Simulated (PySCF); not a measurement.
# SiH2Cl2 (SMILES [H][Si]([H])(Cl)Cl): r2SCAN/STO-3G

Aim: the vertical ionisation energy of SiH2Cl2 at r2SCAN/STO-3G, from 2 runs. The job is set up through a Python script.

The results are computed with PySCF 2.14.0.

5 further runs of the same task are left out: 5 set aside as unsound or not needed.

## Step 1: The system as given

The species is SiH2Cl2 (5 atoms), meant as a singlet with charge 0. As SMILES, `[H][Si]([H])(Cl)Cl`. The shape is that of a GFN2-xTB optimisation.

Bond lengths: Si1–Cl2 2.009 Å, Si1–Cl3 2.010 Å, Si1–H4 1.455 Å, Si1–H5 1.455 Å. Angles: Cl2–Si1–Cl3 109.6°, Cl2–Si1–H4 108.7°, Cl2–Si1–H5 108.7°, Cl3–Si1–H4 108.7°, Cl3–Si1–H5 108.7°, H4–Si1–H5 112.4°.

## Step 2: The energy at r2SCAN/STO-3G

mol.xyz

```xyz
5

Si    -0.114410     0.000100    -0.080100
Cl    -0.106910    -0.020950     1.929170
Cl     1.776060     0.014740    -0.761640
H     -0.781060     1.211900    -0.531030
H     -0.773670    -1.205780    -0.556400
```

calc.py

```python
from pyscf import gto, dft

mol = gto.M(
    atom='mol.xyz',
    max_memory=1860,
    verbose=3,
    basis='sto-3g',
    spin=0,
)

myscf = dft.RKS(mol)
myscf.xc = 'r2scan'
myscf.grids.level = 5
myscf.conv_tol = 1e-10
myscf.kernel()
if not myscf.converged:
    myscf = myscf.newton().run(myscf.mo_coeff, myscf.mo_occ)

e_final = myscf.e_tot
print('Final energy', e_final)
```

Command:

```bash
$ OMP_NUM_THREADS=1 python calc.py
```

Standard output:

```text
converged SCF energy = -1197.76423489177
Final energy -1197.7642348917684
```

It took 5.4 s on 1 thread of Arm Neoverse V1, shared host; peak memory 0.24 GiB.

## Step 3: The doublet cation at the same level

calc.py

```python
from pyscf import gto, dft

mol = gto.Mole()
mol.atom = '''
Si  -0.114410   0.000100  -0.080100
Cl  -0.106910  -0.020950   1.929170
Cl   1.776060   0.014740  -0.761640
H   -0.781060   1.211900  -0.531030
H   -0.773670  -1.205780  -0.556400
'''
mol.max_memory = 1860
mol.spin = 1
mol.basis = 'sto-3g'
mol.verbose = 3
mol.charge = 1
mol.build()

mf = dft.UKS(mol)
mf.xc = 'r2scan'
mf.conv_tol = 1e-10
mf.grids.level = 5
mf.kernel()
if not mf.converged:
    mf = mf.newton().run(mf.mo_coeff, mf.mo_occ)

etot = mf.e_tot
print('E = %.10f Eh' % etot)
```

Command:

```bash
$ OMP_NUM_THREADS=1 python calc.py
```

Standard output:

```text
WARN: HOMO -0.357512719626111 >= LUMO -0.357512719626108

converged SCF energy = -1197.4046823484  <S^2> = 0.75290987  2S+1 = 2.0029078
E = -1197.4046823484 Eh
```

Run time: 13 s. Hardware: 1 thread of Arm Neoverse V1, shared host; peak memory 0.26 GiB.

## Step 4: What came out

Level: r2SCAN/STO-3G.

```
                                          quantity           value
                     singlet SiH2Cl2: total energy  -1197.76423 Eh
                    singlet SiH2Cl2: dipole moment          2.52 D
                      singlet SiH2Cl2: HOMO energy        -6.10 eV
                      singlet SiH2Cl2: LUMO energy         2.94 eV
                    singlet SiH2Cl2: HOMO–LUMO gap         9.04 eV
                      doublet cation: total energy  -1197.40468 Eh
doublet cation: HOMO energy (highest over α and β)       -13.83 eV
 doublet cation: LUMO energy (lowest over α and β)       -13.41 eV
                              doublet cation: ⟨S²⟩           0.753
vertical ionisation energy (to the doublet cation)        9.784 eV
```

What this shows: Removing an electron at fixed nuclei costs 9.78 eV (944 kJ/mol). −ε(HOMO) before ionisation, 6.10 eV, is 3.69 eV below this ionisation energy. In a minimal basis such a difference can be off by several eV, whatever the method.
